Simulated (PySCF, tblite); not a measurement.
# C8H8O: Lewis adducts, NMR shifts, part 2 of 3

tblite 0.8.0 and PySCF 2.14.0. Atoms count from 0. Earlier steps stand in the parts before.

## 11. Optimising the geometry at PBE0-D3(BJ)/ma-def2-SVP

This step treats C8H9O−, `Cc1ccc(C[O-])cc1`.

The job: settings as JSON, then the geometry in Å.

```
{"job": {"xc": "PBE0", "basis": "ma-def2-SVP", "d3": "d3bj", "grid": 1, "kind": "geom"}, "charge": -1, "multiplicity": 1}
C     -2.744749     0.205246    -0.111206
C     -1.246047     0.093255    -0.027471
C     -0.602644    -1.079810    -0.406242
C      0.770730    -1.188855    -0.323003
C      1.550408    -0.135437     0.143519
C      3.079642    -0.310362     0.213016
O      3.570947    -1.448561    -0.165194
C      0.905023     1.035401     0.524288
C     -0.469965     1.149510     0.438990
H     -3.102562    -0.105180    -1.093842
H     -3.068346     1.230010     0.066391
H     -3.222203    -0.436439     0.632762
H     -1.195444    -1.912264    -0.771638
H      1.298958    -2.086744    -0.613266
H      3.468016     0.601827    -0.378250
H      1.490322     1.872233     0.890901
H     -0.955705     2.073668     0.737644
H      3.323985    -0.018415     1.302440
```

The log of the run:

```text
step   0  E = -384.78925066  max force = 0.017536
step   1  E = -384.79136640  max force = 0.006269
step   2  E = -384.79142164  max force = 0.001914
step   3  E = -384.79142526  max force = 0.000872
step   4  E = -384.79143671  max force = 0.000865
step   5  E = -384.79143796  max force = 0.000076
optimisation converged
```

It took 91 s on 1 thread of Arm Neoverse V2, shared host; peak memory 0.89 GiB.

Relaxation path:

```csv
step,energy from step 0 (eV),largest force component (eV/Å)
0,0.0000,0.9017
1,-0.0576,0.3224
2,-0.0591,0.0984
3,-0.0592,0.0448
4,-0.0595,0.0445
5,-0.0595,0.0039
```

Distances of close pairs at the start and the end, largest changes first:

```csv
bond,before (Å),after (Å),change (Å)
C5–O6,1.296,1.317,+0.020
C2–C3,1.380,1.395,+0.015
C3–H13,1.081,1.096,+0.015
C7–C8,1.382,1.395,+0.013
C7–H15,1.085,1.098,+0.013
C0–H11,1.092,1.104,+0.012
C0–H9,1.091,1.103,+0.012
C2–H12,1.085,1.097,+0.012
```

The end geometry stands in the next job.

```csv
at the end point,value
point group (found at 0.08 Å tolerance),C1
"rotational constants (GHz, main isotopes)","4.743, 0.964, 0.810"
```

## 12. Single point (C₈H₉O−): wB97X-D3(BJ)/ma-def2-SVP

Geometry: PBE0-D3(BJ)/ma-def2-SVP.

The job: settings as JSON, then the geometry in Å.

```
{"job": {"kind": "sp", "xc": "wB97X", "basis": "ma-def2-SVP", "d3": "d3bj", "grid": 2}, "charge": -1, "multiplicity": 1}
C     -2.756380     0.221727    -0.128172
C     -1.258697     0.104569    -0.041292
C     -0.603034    -1.076897    -0.412238
C      0.783754    -1.197308    -0.316122
C      1.567787    -0.140307     0.154069
C      3.091354    -0.331723     0.236543
O      3.544267    -1.506029    -0.149631
C      0.917195     1.041075     0.522929
C     -0.469511     1.164821     0.428198
H     -3.134375    -0.091823    -1.115715
H     -3.087360     1.258159     0.041000
H     -3.261640    -0.410319     0.623490
H     -1.196932    -1.920432    -0.786048
H      1.338216    -2.100568    -0.596087
H      3.496117     0.570508    -0.339512
H      1.515565     1.884232     0.891460
H     -0.954978     2.103019     0.722940
H      3.329427    -0.038341     1.316788
```

The log of the run:

```text
coarse grid: 15360 points
cycle   1  E = -385.1445546701  dE =  1.733e+00  |g| = 9.091e-01  |ddm| = 1.021e+01
cycle   2  E = -382.9408975531  dE =  2.204e+00  |g| = 2.519e+00  |ddm| = 5.305e+03
cycle   3  E = -385.3085688986  dE = -2.368e+00  |g| = 3.171e-01  |ddm| = 5.304e+03
cycle   4  E = -385.3370762017  dE = -2.851e-02  |g| = 1.568e-01  |ddm| = 3.295e+00
cycle   5  E = -385.3429520455  dE = -5.876e-03  |g| = 3.074e-02  |ddm| = 1.648e+00
cycle   6  E = -385.3432684399  dE = -3.164e-04  |g| = 1.864e-02  |ddm| = 8.295e-01
cycle   7  E = -385.3433638578  dE = -9.542e-05  |g| = 4.712e-03  |ddm| = 4.693e-01
cycle   8  E = -385.3433717484  dE = -7.891e-06  |g| = 1.902e-03  |ddm| = 3.347e-01
final grid: 149224 points
cycle   9  E = -385.3984964993  dE = -1.956e-05  |g| = 6.707e-03  |ddm| = 2.843e-01
cycle  10  E = -385.3984923805  dE =  4.119e-06  |g| = 8.440e-03  |ddm| = 1.202e-01
cycle  11  E = -385.3985056124  dE = -1.323e-05  |g| = 3.881e-04  |ddm| = 1.076e-01
cycle  12  E = -385.3985056635  dE = -5.102e-08  |g| = 2.083e-04  |ddm| = 1.634e-02
cycle  13  E = -385.3985056824  dE = -1.895e-08  |g| = 7.238e-05  |ddm| = 1.263e-02
cycle  14  E = -385.3985056849  dE = -2.507e-09  |g| = 2.308e-05  |ddm| = 4.309e-03
converged SCF energy = -385.3985056849
```

Run time: 19 s. Hardware: 1 thread of Arm Neoverse V2, shared host; peak memory 0.99 GiB.

## 13. Relaxing the molecule with GFN2-xTB

This step treats C8H9O2−, `Cc1ccc([C@@H]([O-])O)cc1`.

The job: settings as JSON, then the geometry in Å.

```
{"job": {"kind": "relax", "xc": "GFN2-xTB", "basis": "xTB"}, "charge": -1, "multiplicity": 1}
C     -2.710800     0.186300    -0.038900
C     -1.241100     0.106500    -0.046600
C     -0.576300    -1.116500    -0.361600
C      0.785700    -1.205000    -0.367000
C      1.572400    -0.120200     0.025600
C      3.036100    -0.218300     0.041700
O      3.679500    -1.209800    -0.208300
C      0.964700     1.098500     0.353600
C     -0.426400     1.187000     0.329500
H     -3.148400    -0.115900    -1.002700
H     -3.077900     1.210200     0.170400
H     -3.174700    -0.481800     0.725500
H     -1.213700    -1.970100    -0.631200
H      1.294300    -2.157700    -0.618800
H      3.563100     0.748200     0.338200
H      1.559000     1.954600     0.648900
H     -0.911300     2.146800     0.600500
O      3.117500     0.192500    -1.348700
H      3.167800     0.487900    -2.259600
```

The log of the run:

```text
step      E/eV     max force
  0    -813.41240    7.912
  1    -814.38551    6.034
  2    -815.05841    2.555
  3    -815.41812    1.547
  4    -815.51165    1.337
  5    -815.62288    1.764
  6    -815.62529    2.741
  7    -815.83548    1.706
  8    -815.93178    1.577
  9    -816.18727    2.451
 10    -816.30840    1.114
 11    -816.38436    1.155
 12    -816.55098    1.725
 13    -816.63141    0.594
 14    -816.68038    0.662
 15    -816.72375    0.833
 16    -816.74847    0.473
 17    -816.76772    0.362
 18    -816.78364    0.644
 19    -816.80555    0.595
 20    -816.82530    0.514
 21    -816.84205    0.333
 22    -816.85570    0.317
 23    -816.86832    0.340
 24    -816.88182    0.298
 25    -816.89674    0.341
 26    -816.91079    0.290
 27    -816.92035    0.266
 28    -816.92674    0.324
 29    -816.93319    0.205
 30    -816.94071    0.194
 31    -816.94586    0.157
 32    -816.95001    0.149
 33    -816.95430    0.172
 34    -816.95872    0.154
 35    -816.96312    0.144
 36    -816.96599    0.237
 37    -816.96953    0.131
 38    -816.97223    0.105
 39    -816.97471    0.089
 40    -816.97696    0.124
 41    -816.97973    0.183
 42    -816.98300    0.228
 43    -816.98696    0.235
 44    -816.99015    0.135
 45    -816.99187    0.225
 46    -816.99301    0.189
 47    -816.99473    0.136
 48    -816.99655    0.136
 49    -816.99754    0.116
 50    -816.99890    0.098
 51    -817.00047    0.094
 52    -817.00218    0.086
 53    -817.00335    0.103
 54    -817.00384    0.064
 55    -817.00434    0.086
 56    -817.00458    0.042
 57    -817.00475    0.028
 58    -817.00488    0.026
 59    -817.00512    0.038
 60    -817.00524    0.024
 61    -817.00531    0.018
 62    -817.00535    0.018
 63    -817.00539    0.025
 64    -817.00544    0.023
 65    -817.00548    0.017
 66    -817.00551    0.014
 67    -817.00554    0.015
 68    -817.00558    0.015
 69    -817.00561    0.012
 70    -817.00565    0.015
 71    -817.00572    0.021
 72    -817.00581    0.028
 73    -817.00592    0.022
 74    -817.00602    0.026
 75    -817.00610    0.022
 76    -817.00618    0.027
 77    -817.00625    0.031
 78    -817.00630    0.025
 79    -817.00634    0.014
 80    -817.00636    0.016
 81    -817.00639    0.019
 82    -817.00643    0.017
 83    -817.00645    0.013
 84    -817.00648    0.012
 85    -817.00651    0.010
 86    -817.00655    0.013
 87    -817.00659    0.017
 88    -817.00662    0.017
 89    -817.00666    0.014
 90    -817.00669    0.012
 91    -817.00672    0.008
```

Step by step: (not every step is listed)

```csv
step,energy from step 0 (eV),largest force (eV/Å)
0,0.0000,7.9118
1,-0.9731,6.0339
2,-1.6460,2.5549
3,-2.0057,1.5474
4,-2.0992,1.3373
5,-2.2105,1.7636
6,-2.2129,2.7407
7,-2.4231,1.7061
8,-2.5194,1.5771
15,-3.3113,0.8333
22,-3.4433,0.3172
29,-3.5208,0.2049
36,-3.5536,0.2369
43,-3.5746,0.2350
50,-3.5865,0.0985
57,-3.5923,0.0282
64,-3.5930,0.0234
71,-3.5933,0.0212
78,-3.5939,0.0246
85,-3.5941,0.0105
86,-3.5941,0.0134
87,-3.5942,0.0168
88,-3.5942,0.0171
89,-3.5943,0.0145
90,-3.5943,0.0123
91,-3.5943,0.0079
```

Distances of close pairs at the start and the end, largest changes first:

```csv
bond,before (Å),after (Å),change (Å)
C4–C5,1.467,1.551,+0.084
C5–O6,1.208,1.275,+0.067
C5–O17,1.452,1.516,+0.064
C1–C2,1.427,1.390,-0.037
C0–C1,1.472,1.505,+0.033
C3–H13,1.109,1.082,-0.027
C0–H11,1.116,1.091,-0.025
C8–H16,1.109,1.085,-0.024
```

The final coordinates are the input of the step that follows.

## 14. Harmonic vibrations with GFN2-xTB

The job: settings as JSON, then the geometry in Å.

```
{"job": {"kind": "ir", "xc": "GFN2-xTB", "basis": "xTB"}, "charge": -1, "multiplicity": 1}
C     -2.771612     0.134823     0.065154
C     -1.268525     0.089557    -0.001245
C     -0.615416    -1.075733    -0.387078
C      0.763970    -1.123593    -0.440671
C      1.531517    -0.013843    -0.116930
C      3.076638    -0.112276    -0.207454
O      3.566955    -1.288844    -0.182542
C      0.880659     1.147916     0.269212
C     -0.501676     1.198876     0.326420
H     -3.209889    -0.163965    -0.887984
H     -3.118164     1.138833     0.304762
H     -3.142999    -0.548274     0.831156
H     -1.202649    -1.950584    -0.645801
H      1.290741    -2.025290    -0.722100
H      3.478882     0.623149     0.565968
H      1.465201     2.023340     0.521325
H     -0.997594     2.115399     0.629931
O      3.373193     0.632210    -1.494507
H      3.660250    -0.078571    -2.077283
```

The log of the run:

```text
mode    cm-1     km/mol
  1     -24.5      0.19
  2      18.0      1.58
  3      76.5      1.76
  4     160.5      1.66
  5     187.7     13.97
  6     225.3     86.42
  7     313.0     14.94
  8     339.0      1.84
  9     353.4      0.12
 10     388.6      4.80
 11     482.0     14.20
 12     513.5      2.88
 13     591.3     10.08
 14     611.5      1.01
 15     667.1     19.69
 16     726.8    326.77
 17     753.0     46.84
 18     805.5      5.27
 19     843.6     63.26
 20     871.6      0.51
 21     908.4      0.07
 22     927.8      0.67
 23    1003.0      6.01
 24    1012.3      0.10
 25    1033.2      7.13
 26    1091.9     11.87
 27    1120.5      3.40
 28    1148.1     10.07
 29    1197.1      0.33
 30    1233.1     67.23
 31    1245.9     45.70
 32    1272.9      5.00
 33    1317.9     19.69
 34    1340.4     18.95
 35    1383.2    403.64
 36    1399.8      2.01
 37    1416.8     61.42
 38    1487.8     11.43
 39    1496.1      0.92
 40    1502.3      2.19
 41    1586.0      3.54
 42    1601.4      1.98
 43    2339.4    459.89
 44    2973.6     61.12
 45    2990.6     41.36
 46    3003.6     83.32
 47    3013.6    116.60
 48    3017.5     94.17
 49    3050.4     79.89
 50    3067.7     21.93
 51    3571.4      5.84
ZPE 381.050  H(298)-E 410.526  G(298)-E 287.732 kJ/mol  S 411.85 J/(mol K)
```

The strongest bands and the atoms that carry them (share of the mass-weighted mode):

```csv
cm⁻¹,km/mol,atoms
225,86.4,"H18 57 %, O17 17 %"
727,326.8,"C5 58 %, O17 20 %"
1383,403.6,"C5 43 %, O6 18 %, H14 12 %"
2339,459.9,H14 95 %
3004,83.3,H16 82 %
3014,116.6,H12 86 %
3018,94.2,H10 86 %
3050,79.9,H15 90 %
```

## 15. Relaxing the molecule at PBE0-D3(BJ)/ma-def2-SVP

This step treats C8H9O2−, `Cc1ccc([C@@H]([O-])O)cc1`.

Settings changed since step 14:

```diff
@@ -1,2 +1,2 @@
-{"job": {"kind": "ir", "xc": "GFN2-xTB", "basis": "xTB"}, "charge": -1, "multiplicity": 1}
+{"job": {"xc": "PBE0", "basis": "ma-def2-SVP", "d3": "d3bj", "grid": 1, "kind": "geom"}, "charge": -1, "multiplicity": 1}
 C     -2.771612     0.134823     0.065154
```

The log of the run:

```text
step   0  E = -459.91060636  max force = 0.018007
step   1  E = -459.91299038  max force = 0.004310
step   2  E = -459.91228047  max force = 0.006361
step   3  E = -459.91315561  max force = 0.002448
step   4  E = -459.91339377  max force = 0.002807
step   5  E = -459.91353972  max force = 0.001289
step   6  E = -459.91360421  max force = 0.000825
step   7  E = -459.91362432  max force = 0.000940
step   8  E = -459.91363464  max force = 0.000174
optimisation converged
```

Wall time 3.1 min (1 thread of Arm Neoverse V2, shared host); peak memory 1 GiB.

Relaxation path: (the energy doesn't fall at every step)

```csv
step,energy from step 0 (eV),largest force component (eV/Å)
0,0.0000,0.9260
1,-0.0649,0.2216
2,-0.0456,0.3271
3,-0.0694,0.1259
4,-0.0758,0.1443
5,-0.0798,0.0663
6,-0.0816,0.0424
7,-0.0821,0.0483
8,-0.0824,0.0089
```

Distances of close pairs at the start and the end, largest changes first:

```csv
bond,before (Å),after (Å),change (Å)
C5–O17,1.516,1.487,-0.030
C5–O6,1.275,1.298,+0.023
C3–H13,1.082,1.095,+0.014
C2–C3,1.381,1.394,+0.013
C1–C8,1.388,1.400,+0.013
C0–H9,1.091,1.103,+0.012
C7–H15,1.082,1.095,+0.012
C0–H11,1.091,1.104,+0.012
```

The final coordinates are the input of the step that follows.

```csv
at the end point,value
point group (found at 0.08 Å tolerance),C1
"rotational constants (GHz, main isotopes)","3.565, 0.766, 0.657"
```

## 16. Single point (C₈H₉O₂−): wB97X-D3(BJ)/ma-def2-SVP

Geometry: PBE0-D3(BJ)/ma-def2-SVP.

The job: settings as JSON, then the geometry in Å.

```
{"job": {"kind": "sp", "xc": "wB97X", "basis": "ma-def2-SVP", "d3": "d3bj", "grid": 2}, "charge": -1, "multiplicity": 1}
C     -2.808781     0.130549    -0.044434
C     -1.305345     0.074502    -0.072108
C     -0.635024    -1.120777    -0.366457
C      0.757980    -1.178661    -0.389248
C      1.530023    -0.047046    -0.122207
C      3.072751    -0.167427    -0.137672
O      3.524983    -1.333199    -0.487095
C      0.867376     1.145870     0.173609
C     -0.527594     1.207668     0.196854
H     -3.245712    -0.178264    -1.009302
H     -3.167125     1.148727     0.171103
H     -3.228499    -0.538493     0.726335
H     -1.220707    -2.023216    -0.580303
H      1.315171    -2.093979    -0.615532
H      3.409362     0.205869     0.880771
H      1.461011     2.043495     0.374089
H     -1.026919     2.156807     0.424344
O      3.545452     0.915395    -1.039986
H      3.936579     0.364582    -1.730182
```

The log of the run:

```text
coarse grid: 16440 points
cycle   1  E = -460.2995923973  dE =  1.913e+00  |g| = 1.022e+00  |ddm| = 1.065e+01
cycle   2  E = -460.2307232656  dE =  6.887e-02  |g| = 1.263e+00  |ddm| = 2.727e+01
cycle   3  E = -460.5296056610  dE = -2.989e-01  |g| = 1.262e-01  |ddm| = 2.273e+01
cycle   4  E = -460.5319943090  dE = -2.389e-03  |g| = 7.532e-02  |ddm| = 9.362e-01
cycle   5  E = -460.5331324663  dE = -1.138e-03  |g| = 1.260e-02  |ddm| = 6.086e-01
cycle   6  E = -460.5331735181  dE = -4.105e-05  |g| = 3.699e-03  |ddm| = 1.936e-01
cycle   7  E = -460.5331783932  dE = -4.875e-06  |g| = 8.582e-04  |ddm| = 7.032e-02
final grid: 160432 points
cycle   8  E = -460.6075729660  dE = -2.956e-05  |g| = 6.574e-03  |ddm| = 1.656e-01
cycle   9  E = -460.6075721507  dE =  8.152e-07  |g| = 7.229e-03  |ddm| = 5.714e-02
cycle  10  E = -460.6075815040  dE = -9.353e-06  |g| = 3.683e-04  |ddm| = 3.526e-02
cycle  11  E = -460.6075815420  dE = -3.801e-08  |g| = 2.637e-04  |ddm| = 5.503e-03
cycle  12  E = -460.6075815609  dE = -1.888e-08  |g| = 8.471e-05  |ddm| = 3.688e-03
cycle  13  E = -460.6075815632  dE = -2.320e-09  |g| = 2.538e-05  |ddm| = 1.033e-03
converged SCF energy = -460.6075815632
```

Run time: 17 s. Hardware: 1 thread of Arm Neoverse V2, shared host; peak memory 1.1 GiB.

## 17. Single point (HO−): wB97X-D3(BJ)/ma-def2-SVP

Geometry: PBE0-D3(BJ)/ma-def2-SVP.

The job: settings as JSON, then the geometry in Å.

```
{"job": {"kind": "sp", "xc": "wB97X", "basis": "ma-def2-SVP", "d3": "d3bj", "grid": 2}, "charge": -1, "multiplicity": 1}
O     -0.080164    -0.301277     0.352455
H      0.085667     0.303806    -0.380751
```

The log of the run:

```text
coarse grid: 1712 points
cycle   1  E = -75.5425935333  dE = -1.009e-01  |g| = 9.149e-01  |ddm| = 1.070e+00
cycle   2  E = -75.3312704215  dE =  2.113e-01  |g| = 1.411e+00  |ddm| = 1.736e+00
cycle   3  E = -75.7345511036  dE = -4.033e-01  |g| = 2.910e-02  |ddm| = 9.814e-01
cycle   4  E = -75.7347976629  dE = -2.466e-04  |g| = 1.403e-02  |ddm| = 4.587e-02
cycle   5  E = -75.7348302248  dE = -3.256e-05  |g| = 4.963e-03  |ddm| = 1.266e-02
cycle   6  E = -75.7348352005  dE = -4.976e-06  |g| = 3.053e-04  |ddm| = 5.873e-03
final grid: 16584 points
cycle   7  E = -75.7537359128  dE = -3.741e-06  |g| = 4.702e-03  |ddm| = 8.203e-03
cycle   8  E = -75.7537326068  dE =  3.306e-06  |g| = 6.459e-03  |ddm| = 6.828e-03
cycle   9  E = -75.7537403388  dE = -7.732e-06  |g| = 1.357e-04  |ddm| = 3.830e-03
cycle  10  E = -75.7537403455  dE = -6.689e-09  |g| = 1.566e-05  |ddm| = 1.917e-04
converged SCF energy = -75.7537403455
```


## 18. Lewis adducts: wB97X-D3(BJ)/ma-def2-SVP

This step combines the energies above: geometries from PBE0-D3(BJ)/ma-def2-SVP, zero-point and thermal terms from GFN2-xTB.

The job: settings as JSON, then the geometry in Å.

```
{"job": {"kind": "la", "atoms": [5], "partners": ["H-", "OH-"], "geom": {"xc": "PBE0", "basis": "ma-def2-SVP", "d3": "d3bj", "grid": 1}, "level": {"xc": "wB97X", "basis": "ma-def2-SVP", "d3": "d3bj"}}, "charge": 0, "multiplicity": 1}
C     -2.727024     0.192400    -0.033569
C     -1.230412     0.097805    -0.023621
C     -0.593723    -1.108885    -0.364763
C      0.788225    -1.219650    -0.346404
C      1.575621    -0.116325     0.014232
C      3.047120    -0.216603     0.050445
O      3.679061    -1.215643    -0.197258
C      0.953270     1.089488     0.348577
C     -0.435422     1.193788     0.330737
H     -3.139033    -0.113226    -1.008037
H     -3.070999     1.214170     0.177224
H     -3.166255    -0.475057     0.725615
H     -1.202482    -1.972450    -0.647828
H      1.286876    -2.155738    -0.609967
H      3.570552     0.731310     0.337696
H      1.565334     1.952739     0.627849
H     -0.912490     2.140589     0.597511
```

Output (the driver's rows laid out field by field):

```text
Lewis adducts, wB97X-D3(BJ)/ma-def2-SVP // PBE0-D3(BJ)/ma-def2-SVP

row 1
  formula                 C8H9O
  charge                  -1
  multiplicity            1
  smiles                  Cc1ccc(C[O-])cc1
  kept                    yes
  pieces                  1
  point_group             C1
  partner                 H-
  start_atom              5
  bound_to                5 C 1.144
  nearest                 5 C 1.144
  parent_bonds_kept       yes
  electronic              179.54
  enthalpy                167.43
  free_energy             136.68
  partner_charge          0.013

row 2
  formula                 C8H9O2
  charge                  -1
  multiplicity            1
  smiles                  Cc1ccc([C@@H]([O-])O)cc1
  kept                    yes
  pieces                  1
  point_group             C1
  partner                 OH-
  start_atom              5
  bound_to                5 C 1.487
  nearest                 5 C 1.487
  parent_bonds_kept       yes
  electronic              166.92
  enthalpy                159.69
  free_energy             118.94
  partner_charge          -0.359
```

Wall time 6.3 min (1 thread of Arm Neoverse V2, shared host).

Some single points behind these values are not shown above.

Energy given off on binding (kJ/mol, gas phase, 298 K for the thermal columns):

```csv
partner,nearest atom,electronic,enthalpy,free energy
H-,"C5, 1.14 Å",179.5,167.4,136.7
OH-,"C5, 1.49 Å",166.9,159.7,118.9
```

[end of part 2 of 3]
